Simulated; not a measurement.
Job for the program: R-CCSD(T)/aug-cc-pV(D+d)Z on H2O (SMILES O) with ghost functions, monomers drawn apart or pushed together. Files ending in .json are basis or fitting sets from the Basis Set Exchange.

Input:
```yaml
crystal:
  periodic: [false, false, false]
  atoms:
    - {symbol: O, position_ang: [0.09649005, -0.38124144, 0.07613971]}
    - {symbol: H, position_ang: [0.78542324, -0.95395377, -0.27665189]}
    - {symbol: H, position_ang: [0.56608962, 0.32634946, 0.53390192]}
basis:
  gaussian:
    orbitals: aug-cc-pV_D+d_Z.json
    ghost_atoms:
      - {symbol: Si, position_ang: [-0.46153725, -0.96705066, 2.88506757]}
      - {symbol: Cl, position_ang: [0.92175778, 0.58872143, 2.80490947]}
      - {symbol: H, position_ang: [-0.72417388, -1.21048330, 4.31845452]}
      - {symbol: H, position_ang: [0.14038622, -2.16307366, 2.27203428]}
      - {symbol: H, position_ang: [-1.69178823, -0.54403349, 2.19889315]}
magnetization: {spin_polarized: false}
correlation: {method: ccsd_t, electrons: outside_noble_gas}
scf: {lower_state_search: off}
```

It printed:

```
WARN dft: RAYON_NUM_THREADS=2 ignored (pool sized by the plan → 2); use --threads N
Functional definition: HF
these checks for a lower state are left out or cut short: stability, starts, cluster_reference, orbital_swaps, neighbouring_geometries, increment
integrals: 0.24 GiB planned
993 factors; integrals over basis functions are off by at most 1.7e-3 eV
mean field: 0.22 GiB planned
mean field evaluation 1: about -2067.3204 eV, gradient 3.3e1 eV
mean field evaluation 2: about -2067.3198 eV, gradient 3.3e1 eV
mean field evaluation 4: about -2069.1820 eV, gradient 1.5e0 eV
mean field evaluation 8: about -2069.1898 eV, gradient 5.9e-4 eV
mean field -2069.18978778 eV, -76.0413221539 hartree, gradient 2.1e-6 eV, S^2 0.000000; 0 other end points of the search recorded, 0 dependent functions left out
1 core orbitals not correlated
reference -2069.18978778 eV, -76.0413221539 hartree; 4, 4 occupied and 127, 127 virtual orbitals, 993 factors
second order -5.99929544 eV of doubles, -0.00000000 eV of singles
coupled cluster: 0.70 GiB planned
cycle   1  -6.05481692 eV  change   -5.6e-2 eV  update   5.2e-2
cycle   2  -6.17559890 eV  change   -1.2e-1 eV  update   1.4e-2
cycle   3  -6.21158427 eV  change   -3.6e-2 eV  update   7.1e-3
cycle   4  -6.20961693 eV  change    2.0e-3 eV  update   1.3e-3
cycle   5  -6.20915851 eV  change    4.6e-4 eV  update   5.2e-4
cycle   6  -6.20931577 eV  change   -1.6e-4 eV  update   1.5e-4
cycle   7  -6.20929329 eV  change    2.2e-5 eV  update   5.2e-5
cycle   8  -6.20926978 eV  change    2.4e-5 eV  update   1.7e-5
cycle   9  -6.20926567 eV  change    4.1e-6 eV  update   5.4e-6
perturbative correction -0.14597446 eV, -0.0053644624 hartree
Total energy: -2075.54502791 eV, -76.2748729209 hartree
Checks for a lower state left out: stability, starts, cluster_reference, orbital_swaps, neighbouring_geometries, increment
```

Self-consistency was reached.

Cost: very roughly 4 core-seconds.
